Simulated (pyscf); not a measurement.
Optimised with ωB97X-D3(BJ)/def2-SVP in PySCF. MP2 and CC: frozen core, UHF for open shells. ΔMP2 is the change of the MP2 total energy from the triple- to the quadruple-zeta basis.

Task: For the elementary gas-phase step H₂C=CH–SH (SMILES C=CS) → H₂S (SMILES S) + HC≡CH (SMILES C#C) (singlet surface; C–S, C–H broken, H–S formed), what barrier and reaction energy does CCSD(T)/def2-TZVPP + ΔMP2(QZVPP) give, measured from the reactant's lowest minimum found?

Result: ΔE‡ = 89.7 kcal/mol, ΔE = +34.9 kcal/mol. Zero-point energy shifts the barrier by -6.0 kcal/mol. It is an elimination, with an imaginary mode of 1361i cm⁻¹. One saddle was located; it need not be the lowest between these sides. The CCSD(T) − MP2 part came from the unnamed code, without density fitting, on the same reference.
